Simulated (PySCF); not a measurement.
Isomers of C4H6. All species are isolated molecules in the gas phase. Strings in code marks are SMILES.

The dipole moment from two functionals at the same geometries (CAM-B3LYP-D3(BJ)/def2-TZVP), both in PySCF: PBE-D3(BJ)/def2-TZVP and CAM-B3LYP-D3(BJ)/def2-TZVP. 

```
species              PBE-D3(BJ)/def2-TZVP (D)
-------------------  ------------------------
`CCC#C`                                  0.85
`C1[C@H]2C[C@@H]12`                      0.72
`C=C1CC1`                                0.46
```

### Question
What does CAM-B3LYP-D3(BJ)/def2-TZVP give for each?

### Answer

- `CCC#C`: 0.81
- `C1[C@H]2C[C@@H]12`: 0.71
- `C=C1CC1`: 0.45
Over these rows, drawn at random from the members with no instability flagged (it was tested for open shells, ions and some series alone), PBE minus CAM-B3LYP-D3(BJ): mean +0.02 D, from +0.01 D to +0.04 D.
